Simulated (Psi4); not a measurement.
# UHF/STO-3G run of CH2BCl (SMILES B[C]Cl), part 2 of 2

Psi4 1.11. The steps go on from the part before.

### 3 The doublet anion at the same level

job.py reads:

```python
import psi4

psi4.set_memory(1600000000)
psi4.set_num_threads(1)
psi4.core.set_output_file('psi4.out', False)

molecule = psi4.geometry("""
-1 2
B      0.414180     0.139370    -0.472520
C     -0.487440     0.280880     0.684730
Cl    -1.470630    -0.583120     1.652980
H      0.575730    -0.915570    -0.969770
H      0.968160     1.078440    -0.895430
units angstrom
symmetry c1
""")

psi4.set_options({
    'basis': 'STO-3G',
    'reference': 'uhf',
    'puream': True,
    'e_convergence': 1e-09,
    'd_convergence': 1e-08,
    'scf_type': 'pk',
    'maxiter': 200,
})

E = psi4.gradient('hf')
print('gradient / Eh bohr^-1')
print(E.np.round(6))
```

Started as:

```
$ python job.py
```

psi4.out:

```text
gradient() will perform analytic gradient computation.

   => Loading Basis Set <=

    Name: STO-3G
    Role: ORBITAL
    Keyword: BASIS

         ---------------------------------------------------------
                                   SCF
                              UHF Reference
                        1 Threads,   1525 MiB Core
         ---------------------------------------------------------

  ==> Geometry <==

    Molecular point group: c1
    Full point group: C1

    Geometry (in Angstrom), charge = -1, multiplicity = 2:

       Center              X                  Y                   Z               Mass
    ------------   -----------------  -----------------  -----------------  -----------------
         B            1.266929981230     0.394762456463    -1.454915746289    11.009305360000
         C            0.365309981230     0.536272456463    -0.297665746289    12.000000000000
         CL          -0.617880018770    -0.327727543537     0.670584253711    34.968852682000
         H            1.428479981230    -0.660177543537    -1.952165746289     1.007825032230
         H            1.820909981230     1.333832456463    -1.877825746289     1.007825032230

  Running in c1 symmetry.

  Rotational constants: A =      3.86957  B =      0.18263  C =      0.17440 [cm^-1]
  Rotational constants: A = 116006.82637  B =   5475.01246  C =   5228.26425 [MHz]
  Nuclear repulsion =   71.802307569803247

  Charge       = -1
  Multiplicity = 2
  Electrons    = 31
  Nalpha       = 16
  Nbeta        = 15

  ==> Algorithm <==

  SCF Algorithm Type is PK.
  DIIS enabled.
  MOM disabled.
  Fractional occupation disabled.
  Guess Type is SAD.
  Energy threshold   = 1.00e-09
  Density threshold  = 1.00e-08
  Integral threshold = 1.00e-12

  ==> Primary Basis <==

  Basis Set: STO-3G
    Blend: STO-3G
    Number of shells: 13
    Number of basis functions: 21
    Number of Cartesian functions: 21
    Spherical Harmonics?: true
    Max angular momentum: 1

  ==> Integral Setup <==

  Using in-core PK algorithm.
   Calculation information:
      Number of atoms:                   5
      Number of AO shells:              13
      Number of primitives:             39
      Number of atomic orbitals:        21
      Number of basis functions:        21

      Integral cutoff                 1.00e-12
      Number of threads:                 1

  Performing in-core PK
  Using 53592 doubles for integral storage.
  We computed 3819 shell quartets total.
  Whereas there are 4186 unique shell quartets.

  ==> DiskJK: Disk-Based J/K Matrices <==

    J tasked:                  Yes
    K tasked:                  Yes
    wK tasked:                  No
    Memory [MiB]:             1144
    Schwarz Cutoff:          1E-12

  Minimum eigenvalue in the overlap matrix is 2.1413059453E-01.
  Reciprocal condition number of the overlap matrix is 1.0274627508E-01.
    Using symmetric orthogonalization.

  ==> Pre-Iterations <==

  SCF Guess: Superposition of Atomic Densities via on-the-fly atomic UHF (no occupation information).

   -------------------------
    Irrep   Nso     Nmo
   -------------------------
     A         21      21
   -------------------------
    Total      21      21
   -------------------------

  ==> Iterations <==

                        Total Energy        Delta E     RMS |[F,P]|

   @UHF iter SAD:  -515.65913636502819   -5.15659e+02   0.00000e+00
   @UHF iter   1:  -517.24397387463523   -1.58484e+00   6.32847e-03 DIIS/ADIIS
   @UHF iter   2:  -517.26503862227958   -2.10647e-02   2.14663e-03 DIIS/ADIIS
   @UHF iter   3:  -517.26846421693358   -3.42559e-03   1.15641e-03 DIIS/ADIIS
   @UHF iter   4:  -517.26998824141583   -1.52402e-03   9.57521e-04 DIIS/ADIIS
   @UHF iter   5:  -517.27134672531281   -1.35848e-03   9.54611e-04 DIIS/ADIIS
   @UHF iter   6:  -517.27122079118863    1.25934e-04   9.52651e-04 DIIS/ADIIS
   @UHF iter   7:  -517.26215336520499    9.06743e-03   1.02422e-03 DIIS/ADIIS
   @UHF iter   8:  -517.25174953886460    1.04038e-02   2.24152e-03 DIIS/ADIIS
   @UHF iter   9:  -517.26942350924867   -1.76740e-02   1.00410e-03 DIIS/ADIIS
   @UHF iter  10:  -517.26935381241162    6.96968e-05   9.67446e-04 DIIS/ADIIS
   @UHF iter  11:  -517.27743582361677   -8.08201e-03   1.45294e-03 DIIS/ADIIS
   @UHF iter  12:  -517.27172882301625    5.70700e-03   1.38551e-03 DIIS/ADIIS
   @UHF iter  13:  -517.27567640258781   -3.94758e-03   1.03823e-03 DIIS/ADIIS
   @UHF iter  14:  -517.26001883862500    1.56576e-02   2.05533e-03 DIIS/ADIIS
   @UHF iter  15:  -517.27908437240490   -1.90655e-02   1.00872e-03 DIIS/ADIIS
   @UHF iter  16:  -517.28003585111492   -9.51479e-04   1.16622e-03 DIIS/ADIIS
   @UHF iter  17:  -517.27383218191665    6.20367e-03   2.19895e-03 DIIS/ADIIS
   @UHF iter  18:  -517.28146830980836   -7.63613e-03   5.10936e-04 DIIS/ADIIS
   @UHF iter  19:  -517.28135749227306    1.10818e-04   4.53658e-04 DIIS/ADIIS
   @UHF iter  20:  -517.28205355350735   -6.96061e-04   1.13075e-04 DIIS/ADIIS
   @UHF iter  21:  -517.28208396939851   -3.04159e-05   3.03524e-05 DIIS
   @UHF iter  22:  -517.28208612871401   -2.15932e-06   4.01276e-06 DIIS
   @UHF iter  23:  -517.28208616542076   -3.67068e-08   1.95312e-06 DIIS
   @UHF iter  24:  -517.28208617609096   -1.06702e-08   8.93207e-08 DIIS
   @UHF iter  25:  -517.28208617595647    1.34492e-10   2.30141e-07 DIIS
   @UHF iter  26:  -517.28208617610778   -1.51317e-10   2.46127e-09 DIIS
  Energy and wave function converged.

  ==> Post-Iterations <==

   @Spin Contamination Metric:   4.008426853E-01
   @S^2 Expected:                7.500000000E-01
   @S^2 Observed:                1.150842685E+00
   @S   Expected:                5.000000000E-01
   @S   Observed:                5.000000000E-01

    Orbital Energies [Eh]
    ---------------------

    Alpha Occupied:

       1A   -103.454644     2A    -10.671101     3A    -10.144421
       4A     -7.588262     5A     -7.583823     6A     -7.583591
       7A     -6.959041     8A     -0.856839     9A     -0.523409
      10A     -0.324049    11A     -0.254970    12A     -0.247938
      13A     -0.197032    14A     -0.147371    15A     -0.019449
      16A     -0.005953

    Alpha Virtual:

      17A      0.701794    18A      0.727287    19A      1.071400
      20A      1.184092    21A      1.254656

    Beta Occupied:

       1A   -103.454108     2A    -10.624257     3A    -10.143662
       4A     -7.588901     5A     -7.581972     6A     -7.581665
       7A     -6.978161     8A     -0.823020     9A     -0.439095
      10A     -0.321244    11A     -0.211595    12A     -0.208358
      13A     -0.157773    14A     -0.137000    15A      0.086580

    Beta Virtual:

      16A      0.600539    17A      0.681715    18A      0.796568
      19A      1.043651    20A      1.196454    21A      1.283136

    Final Occupation by Irrep:
              A
    DOCC [    15 ]
    SOCC [     1 ]
    NA   [    16 ]
    NB   [    15 ]

  @UHF Final Energy:  -517.28208617610778

   => Energetics <=

    Nuclear Repulsion Energy =             71.8023075698032471
    One-Electron Energy =                -865.4426642012085722
    Two-Electron Energy =                 276.3582704552975997
    Total Energy =                       -517.2820861761076685

  UHF NO Occupations:
  HONO-2 :   14  A 1.9943176
  HONO-1 :   15  A 1.7859858
  HONO-0 :   16  A 1.0000000
  LUNO+0 :   17  A 0.2140142
  LUNO+1 :   18  A 0.0056824
  LUNO+2 :   19  A 0.0019348
  LUNO+3 :   20  A 0.0009744

Computation Completed

Properties will be evaluated at   0.000000,   0.000000,   0.000000 [a0]

Properties computed using the SCF density matrix

 Multipole Moments:

 ------------------------------------------------------------------------------------
     Multipole            Electronic (a.u.)      Nuclear  (a.u.)        Total (a.u.)
 ------------------------------------------------------------------------------------

 L = 1.  Multiply by 2.5417464519 to convert [e a0] to [Debye]
 Dipole X            :         -3.7266142            2.4036172           -1.3229970
 Dipole Y            :         -0.9272740            0.5550762           -0.3721978
 Dipole Z            :          4.3479986           -2.8168870            1.5311117
 Magnitude           :                                                    2.0574633

 ------------------------------------------------------------------------------------

	total time  =          1 seconds =       0.02 minutes

         ------------------------------------------------------------
                                   SCF GRAD
         ------------------------------------------------------------

  ==> Geometry <==

    Molecular point group: c1
    Full point group: C1

    Geometry (in Angstrom), charge = -1, multiplicity = 2:

       Center              X                  Y                   Z               Mass
    ------------   -----------------  -----------------  -----------------  -----------------
         B            1.266929981230     0.394762456463    -1.454915746289    11.009305360000
         C            0.365309981230     0.536272456463    -0.297665746289    12.000000000000
         CL          -0.617880018770    -0.327727543537     0.670584253711    34.968852682000
         H            1.428479981230    -0.660177543537    -1.952165746289     1.007825032230
         H            1.820909981230     1.333832456463    -1.877825746289     1.007825032230

  Nuclear repulsion =   71.802307569803247

  ==> Basis Set <==

  Basis Set: STO-3G
    Blend: STO-3G
    Number of shells: 13
    Number of basis functions: 21
    Number of Cartesian functions: 21
    Spherical Harmonics?: true
    Max angular momentum: 1

  ==> DirectJKGrad: Integral-Direct SCF Gradients <==

    Gradient:                    1
    J tasked:                  Yes
    K tasked:                  Yes
    wK tasked:                  No
    Integrals threads:           1
    Schwarz Cutoff:          1E-12

  -Total Gradient:
     Atom            X                  Y                   Z
    ------   -----------------  -----------------  -----------------
       1        0.031053835162     0.008659935573    -0.035956627702
       2       -0.124095135169    -0.091976786039     0.127342150995
       3        0.093200382154     0.087539658691    -0.090281107969
       4       -0.002121382474    -0.009149371412     0.000059589265
       5        0.001962300328     0.004926563186    -0.001164004602

	total time  =          0 seconds =       0.00 minutes
```

The script printed:

```text
gradient / Eh bohr^-1
[[ 3.10540e-02  8.66000e-03 -3.59570e-02]
 [-1.24095e-01 -9.19770e-02  1.27342e-01]
 [ 9.32000e-02  8.75400e-02 -9.02810e-02]
 [-2.12100e-03 -9.14900e-03  6.00000e-05]
 [ 1.96200e-03  4.92700e-03 -1.16400e-03]]
```

Run time: 1.6 s. Hardware: 1 thread of Intel Xeon 6975P-C (Granite Rapids), shared host; peak memory 0.18 GiB.

### 4 Results

What follows sums up all 2 parts.

At UHF/STO-3G:

| quantity | value |
| --- | --- |
| triplet CH2BCl: total energy | -517.40100 Eh |
| triplet CH2BCl: dipole moment | 0.83 D |
| triplet CH2BCl: HOMO energy (highest over α and β) | -9.03 eV |
| triplet CH2BCl: LUMO energy (lowest over α and β) | 4.10 eV |
| triplet CH2BCl: ⟨S²⟩ | 2.015 |
| triplet CH2BCl: largest force on an atom | 5.487 eV/Å |
| doublet anion: total energy | -517.28209 Eh |
| doublet anion: HOMO energy (highest over α and β) | 2.36 eV |
| doublet anion: LUMO energy (lowest over α and β) | 16.34 eV |
| doublet anion: ⟨S²⟩ | 1.151 |
| doublet anion: largest force on an atom | 10.294 eV/Å |
| vertical electron affinity (to the doublet anion) | -3.236 eV |

In words: The anion lies 3.24 eV (75 kcal/mol) above the neutral: the electron isn't bound at this level, and such a value depends on the basis. Without diffuse functions anions come out too high. Hartree–Fock misses the correlation that binds many anions. The largest force (triplet CH2BCl) is 5.49 eV/Å: the shape isn't a stationary point for this species at this level. In a minimal basis such a difference can be off by several eV, whatever the method. Mulliken charges (triplet CH2BCl) run from -0.07 on Cl3 to +0.22 on B1. ⟨S²⟩ (doublet anion) is 1.15 where a pure doublet has 0.75: the reference is spin-contaminated. The HOMO (doublet anion) lies at positive energy, 2.36 eV: the electron is unbound at this level or held by a compact basis; values depend on the basis.
